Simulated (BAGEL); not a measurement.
# doublet C2H3N+: levels of theory compared

Aim: a comparison of 4 runs (UHF/3-21G, ROHF/6-31G*, ROHF/def2-SVPD, UHF/def2-SVPD) of doublet C2H3N+. 

The calculation is run with BAGEL 1.2.2.

1 further run of the same task is left out (it didn't finish).

## (1) The molecule

The species is C2H3N+ (6 atoms), meant as a doublet with charge +1. As SMILES of the parent species, `[C-]#[N+]C`. The coordinates come from a PBE0-D4/def2-TZVP relaxation. That shape belongs to the parent species and isn't relaxed for this state.

Bond lengths: C1–N2 1.164 Å, N2–C3 1.409 Å, C3–H4 1.091 Å, C3–H5 1.091 Å, C3–H6 1.091 Å. Angles: C1–N2–C3 180.0°, N2–C3–H4 109.9°, N2–C3–H5 109.9°, N2–C3–H6 109.9°, H4–C3–H5 109.1°, H4–C3–H6 109.1°, H5–C3–H6 109.1°.

## (2) The energy at UHF/3-21G (density fitting with cc-pvqz-jkfit) (run 1)

input.json

```json
{ "bagel": [

{
  "title": "molecule",
  "basis": "3-21g",
  "df_basis": "cc-pvqz-jkfit",
  "angstrom": true,
  "geometry": [
    { "atom": "C", "xyz": [       0.799440,      -1.723200,       0.884040 ] },
    { "atom": "N", "xyz": [       0.355210,      -0.765800,       0.392860 ] },
    { "atom": "C", "xyz": [      -0.182520,       0.393390,      -0.201820 ] },
    { "atom": "H", "xyz": [      -1.130780,       0.156250,      -0.686030 ] },
    { "atom": "H", "xyz": [       0.510850,       0.783150,      -0.948300 ] },
    { "atom": "H", "xyz": [      -0.352210,       1.156210,       0.559240 ] }
  ]
},

{ "title": "uhf", "charge": 1, "nopen": 1 },

{ "title": "print", "file": "orbitals.molden", "orbitals": true }

]}
```

On the command line:

```
$ BAGEL_NUM_THREADS=1 BAGEL input.json > input.out
```

Log:

```text
* using 1 threads per process

  ===============================================================
  ===============================================================

  *** Geometry ***

  { "atom" : "C", "xyz" : [      1.510723,     -3.256376,      1.670593 ] },
  { "atom" : "N", "xyz" : [      0.671250,     -1.447152,      0.742398 ] },
  { "atom" : "C", "xyz" : [     -0.344913,      0.743399,     -0.381385 ] },
  { "atom" : "H", "xyz" : [     -2.136865,      0.295270,     -1.296409 ] },
  { "atom" : "H", "xyz" : [      0.965367,      1.479939,     -1.792027 ] },
  { "atom" : "H", "xyz" : [     -0.665580,      2.184920,      1.056810 ] },

  Number of auxiliary basis functions:      471

  Since a DF basis is specified, we compute 2- and 3-index integrals:
    o Being stored without compression. Storage requirement is 0.004 GB

  Number of basis functions:       33
  Number of electrons      :       22

    * METHOD: MOLECULE                             0.14

  *** Open-shell HF ***

  === Nuclear Repulsion ===
    60.3515969150

      * DIIS with orbital gradients will be used.

  === UHF iteration (3-21g) ===
      0       -130.67287964          0.05064530           0.02
      1       -130.74162415          0.04047499           0.02
      2       -130.75450535          0.03715492           0.02
[... 18 lines of this table left out ...]
     21       -130.79731029          0.00000000           0.02
    * SCF iteration converged.

    * S^2 (UHF) is 1.2109

    * Permanent dipole moment:
           (   -0.170921,     0.368286,    -0.188948) a.u.

    * METHOD: UHF                                  0.52

    * METHOD: PRINT                                0.00

  ===============================================================
```

Wall time 0.78 s (1 thread of Arm Neoverse V1, shared host); peak memory 0.084 GiB.

## (3) The energy at ROHF/6-31G(d) (density fitting with cc-pvqz-jkfit, spherical functions) (run 2)

Edit input.json of step 2 so:

```diff
@@ -4,3 +4,3 @@
   "title": "molecule",
-  "basis": "3-21g",
+  "basis": "6-31gs.json",
   "df_basis": "cc-pvqz-jkfit",
@@ -17,5 +17,13 @@
 
-{ "title": "uhf", "charge": 1, "nopen": 1 },
+{
+  "title": "rohf",
+  "charge": 1,
+  "nopen": 1
+},
 
-{ "title": "print", "file": "orbitals.molden", "orbitals": true }
+{
+  "title": "print",
+  "file": "orbitals.molden",
+  "orbitals": true
+}
```

The basis set 6-31G* is read from a file made from the Basis Set Exchange's data (not shown).

On the command line:

```
$ BAGEL_NUM_THREADS=1 BAGEL input.json > input.out
```

Log:

```text
* using 1 threads per process

  ===============================================================
  ===============================================================

  *** Geometry ***

  { "atom" : "C", "xyz" : [      1.510723,     -3.256376,      1.670593 ] },
  { "atom" : "N", "xyz" : [      0.671250,     -1.447152,      0.742398 ] },
  { "atom" : "C", "xyz" : [     -0.344913,      0.743399,     -0.381385 ] },
  { "atom" : "H", "xyz" : [     -2.136865,      0.295270,     -1.296409 ] },
  { "atom" : "H", "xyz" : [      0.965367,      1.479939,     -1.792027 ] },
  { "atom" : "H", "xyz" : [     -0.665580,      2.184920,      1.056810 ] },

  Number of auxiliary basis functions:      471

  Since a DF basis is specified, we compute 2- and 3-index integrals:
    o Being stored without compression. Storage requirement is 0.009 GB

  Number of basis functions:       48
  Number of electrons      :       22

    * METHOD: MOLECULE                             0.16

  *** Open-shell HF ***

  === Nuclear Repulsion ===
    60.3515969150

      * DIIS with orbital gradients will be used.

  === ROHF iteration (6-31gs.json) ===
      0       -131.37656553          0.04625036           0.03
      1       -131.44192023          0.04172004           0.03
      2       -131.45735291          0.03853146           0.03
[... 12 lines of this table left out ...]
     15       -131.50929989          0.00000001           0.03
    * SCF iteration converged.

    * S^2 (ROHF) is 0.7500

    * Permanent dipole moment:
           (   -0.245975,     0.530085,    -0.271954) a.u.

    * METHOD: ROHF                                 0.60

    * METHOD: PRINT                                0.01

  ===============================================================
```

Wall time 0.88 s (1 thread of Arm Neoverse V1, shared host); peak memory 0.084 GiB.

## (4) A single-point energy at ROHF/def2-SVPD (density fitting with cc-pvqz-jkfit) (run 3)

job.json

```json
{ "bagel" : [

{
  "title" : "molecule",
  "basis" : "def2-svpd.json",
  "df_basis" : "cc-pvqz-jkfit",
  "angstrom" : true,
  "geometry" : [
    { "atom" : "C", "xyz" : [    0.799440,   -1.723200,    0.884040 ] },
    { "atom" : "N", "xyz" : [    0.355210,   -0.765800,    0.392860 ] },
    { "atom" : "C", "xyz" : [   -0.182520,    0.393390,   -0.201820 ] },
    { "atom" : "H", "xyz" : [   -1.130780,    0.156250,   -0.686030 ] },
    { "atom" : "H", "xyz" : [    0.510850,    0.783150,   -0.948300 ] },
    { "atom" : "H", "xyz" : [   -0.352210,    1.156210,    0.559240 ] }
  ]
},
{
  "title" : "rohf",
  "charge" : 1,
  "nopen" : 1
},
{
  "title" : "print",
  "file" : "orbitals.molden",
  "orbitals" : true
}

]}
```

The basis set def2-SVPD is read from a file made from the Basis Set Exchange's data (not shown).

On the command line:

```
$ BAGEL_NUM_THREADS=1 BAGEL job.json > job.out
```

Log:

```text
* using 1 threads per process

  ===============================================================
  ===============================================================

  *** Geometry ***

  { "atom" : "C", "xyz" : [      1.510723,     -3.256376,      1.670593 ] },
  { "atom" : "N", "xyz" : [      0.671250,     -1.447152,      0.742398 ] },
  { "atom" : "C", "xyz" : [     -0.344913,      0.743399,     -0.381385 ] },
  { "atom" : "H", "xyz" : [     -2.136865,      0.295270,     -1.296409 ] },
  { "atom" : "H", "xyz" : [      0.965367,      1.479939,     -1.792027 ] },
  { "atom" : "H", "xyz" : [     -0.665580,      2.184920,      1.056810 ] },

  Number of auxiliary basis functions:      471

  Since a DF basis is specified, we compute 2- and 3-index integrals:
    o Being stored without compression. Storage requirement is 0.027 GB

  Number of basis functions:       84
  Number of electrons      :       22

    * METHOD: MOLECULE                             0.19

  *** Open-shell HF ***

  === Nuclear Repulsion ===
    60.3515969150

      * DIIS with orbital gradients will be used.

  === ROHF iteration (def2-svpd.json) ===
      0       -131.27779693          0.03043674           0.07
      1       -131.35793806          0.02543937           0.07
      2       -131.37428461          0.02222522           0.07
[... 12 lines of this table left out ...]
     15       -131.41576433          0.00000001           0.07
    * SCF iteration converged.

    * S^2 (ROHF) is 0.7500

    * Permanent dipole moment:
           (   -0.242283,     0.522132,    -0.267873) a.u.

    * METHOD: ROHF                                 1.20

    * METHOD: PRINT                                0.02

  ===============================================================
```

It took 1.6 s on 1 thread of Arm Neoverse V1, shared host; peak memory 0.093 GiB.

## (5) The energy at UHF/def2-SVPD (density fitting with cc-pvqz-jkfit) (run 4)

calc.json

```json
{ "bagel": [

{
  "title": "molecule",
  "basis": "def2-svpd.json",
  "df_basis": "cc-pvqz-jkfit",
  "angstrom": true,
  "geometry": [
    { "atom": "C", "xyz": [    0.799440,   -1.723200,    0.884040 ] },
    { "atom": "N", "xyz": [    0.355210,   -0.765800,    0.392860 ] },
    { "atom": "C", "xyz": [   -0.182520,    0.393390,   -0.201820 ] },
    { "atom": "H", "xyz": [   -1.130780,    0.156250,   -0.686030 ] },
    { "atom": "H", "xyz": [    0.510850,    0.783150,   -0.948300 ] },
    { "atom": "H", "xyz": [   -0.352210,    1.156210,    0.559240 ] }
  ]
},
{
  "title": "uhf",
  "charge": 1,
  "nopen": 1
},
{
  "title": "print",
  "file": "orbitals.molden",
  "orbitals": true
}

]}
```

The basis set def2-SVPD is read from a file made from the Basis Set Exchange's data (not shown).

On the command line:

```
$ BAGEL_NUM_THREADS=1 BAGEL calc.json > calc.out
```

Log:

```text
* using 1 threads per process

  ===============================================================
  ===============================================================

  *** Geometry ***

  { "atom" : "C", "xyz" : [      1.510723,     -3.256376,      1.670593 ] },
  { "atom" : "N", "xyz" : [      0.671250,     -1.447152,      0.742398 ] },
  { "atom" : "C", "xyz" : [     -0.344913,      0.743399,     -0.381385 ] },
  { "atom" : "H", "xyz" : [     -2.136865,      0.295270,     -1.296409 ] },
  { "atom" : "H", "xyz" : [      0.965367,      1.479939,     -1.792027 ] },
  { "atom" : "H", "xyz" : [     -0.665580,      2.184920,      1.056810 ] },

  Number of auxiliary basis functions:      471

  Since a DF basis is specified, we compute 2- and 3-index integrals:
    o Being stored without compression. Storage requirement is 0.027 GB

  Number of basis functions:       84
  Number of electrons      :       22

    * METHOD: MOLECULE                             0.19

  *** Open-shell HF ***

  === Nuclear Repulsion ===
    60.3515969150

      * DIIS with orbital gradients will be used.

  === UHF iteration (def2-svpd.json) ===
      0       -131.27779693          0.03043674           0.07
      1       -131.36258722          0.02523498           0.07
      2       -131.38123873          0.02180435           0.07
[... 16 lines of this table left out ...]
     19       -131.43455542          0.00000000           0.07
    * SCF iteration converged.

    * S^2 (UHF) is 1.1626

    * Permanent dipole moment:
           (   -0.185753,     0.400293,    -0.205366) a.u.

    * METHOD: UHF                                  1.43

    * METHOD: PRINT                                0.02

  ===============================================================
```

Wall time 1.8 s (1 thread of Arm Neoverse V1, shared host); peak memory 0.093 GiB.

## (6) Overview of the runs

```csv
run,level,energy (Eh),⟨S²⟩,wall time
1,UHF/3-21G (density fitting with cc-pvqz-jkfit),-130.797310,1.211,0.78 s
2,"ROHF/6-31G* (density fitting with cc-pvqz-jkfit, spherical functions)",-131.509300,0.750,0.88 s
3,ROHF/def2-SVPD (density fitting with cc-pvqz-jkfit),-131.415764,0.750,1.6 s
4,UHF/def2-SVPD (density fitting with cc-pvqz-jkfit),-131.434555,1.163,1.8 s
```

## (7) What came out

```
           quantity          value
run 4: total energy  -131.43456 Eh
        run 4: ⟨S²⟩          1.163
```

In words: Spin contamination of the reference: run 1 ⟨S²⟩ = 1.21, run 4 ⟨S²⟩ = 1.16. All runs together took 5 s, the longest 1.8 s.
